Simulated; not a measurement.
We consider rock-salt HfN, described by PBEsol (PAW).

Run with plane-wave cutoff 520 eV, 24×24×24 k mesh, Fermi–Dirac smearing of the program's default width, scalar-relativistic PAW data made under PBE.

Computed at the level's own relaxed cell.

Hill averages of the elastic tensor: K = 284.1 GPa, G = 166.2 GPa. Volume 11.400 Å³/atom, mean atomic mass 96.248 u.

Question: Work out the density, the sound velocities of a polycrystal and the elastic Debye temperature, and Pugh's ratio at this level.

Answer: ρ = 1.66054 × 96.248/11.400 = 14.020 g/cm³. v_l = √[(K + 4G/3)/ρ] = 6.006 km/s and v_t = √(G/ρ) = 3.443 km/s. The mean follows from 3/v_m³ = 1/v_l³ + 2/v_t³: v_m = 3.825 km/s. Θ_D = (ħ/k_B) v_m (6π²/V)^(1/3) = 76.38 K Å s/km × 3.825 × 1.7319 Å⁻¹ = 506 K, counting all atoms of the cell. K/G = 1.71, to be set beside Pugh's rough bound of 1.75 between brittle and ductile metals.
